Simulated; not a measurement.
Input file for the program: R-B3LYP/def2-TZVPPD on CH4 (SMILES C) with ghost functions, monomers drawn apart or pushed together. Files ending in .json are basis or fitting sets from the Basis Set Exchange.

Input:
```yaml
crystal:
  periodic: [false, false, false]
  atoms:
    - {symbol: C, position_ang: [-0.08193111, 0.00140635, -0.31312880]}
    - {symbol: H, position_ang: [-1.03739562, -0.09533839, 0.20060159]}
    - {symbol: H, position_ang: [0.30176182, 1.01278211, -0.18486414]}
    - {symbol: H, position_ang: [0.62756166, -0.71108372, 0.10463248]}
    - {symbol: H, position_ang: [-0.21933825, -0.20103873, -1.37433529]}
basis:
  gaussian:
    orbitals: def2-TZVPPD.json
    ghost_atoms:
      - {symbol: C, position_ang: [-0.19061475, 1.26392912, 3.02566845]}
      - {symbol: Si, position_ang: [0.15181101, -0.57633458, 3.14478448]}
      - {symbol: H, position_ang: [-0.31323678, 1.56926422, 1.98571200]}
      - {symbol: H, position_ang: [0.63104814, 1.84073212, 3.45408255]}
      - {symbol: H, position_ang: [-1.10292663, 1.52411065, 3.56552198]}
      - {symbol: H, position_ang: [-0.96391373, -1.35697021, 2.55737712]}
      - {symbol: H, position_ang: [0.30870188, -0.98461362, 4.56260741]}
      - {symbol: H, position_ang: [1.39762248, -0.92680190, 2.42082188]}
hamiltonian:
  xc: {name: B3LYP}
scf: {lower_state_search: off}
```

Program output:

```
WARN dft: RAYON_NUM_THREADS=1 ignored (pool sized by the plan → 1); use --threads N
Functional definition: B3LYP
these checks for a lower state are left out or cut short: stability, starts, cluster_reference, orbital_swaps, neighbouring_geometries, increment
integrals: 0.20 GiB planned
1180 factors; their error is unknown
mean field: 1.75 GiB planned
mean field evaluation 1: about -1097.5695 eV, gradient 5.0e1 eV
mean field evaluation 2: about -1095.3929 eV, gradient 5.4e1 eV
mean field evaluation 4: about -1103.1409 eV, gradient 6.3e-2 eV
mean field evaluation 8: about -1103.1275 eV, gradient 9.8e-4 eV
mean field -1103.12752761 eV, -40.5391889131 hartree, gradient 4.4e-6 eV, S^2 0.000000; 0 other end points of the search recorded, 0 dependent functions left out
reference -1103.12772625 eV, -40.5391962130 hartree; 5, 5 occupied and 287, 287 virtual orbitals, 1180 factors
Total energy: -1103.12772625 eV, -40.5391962130 hartree
Checks for a lower state left out: stability, starts, cluster_reference, orbital_swaps, neighbouring_geometries, increment
```

The calculation finished and met its thresholds.

Cost: around 5 core-seconds (rough).
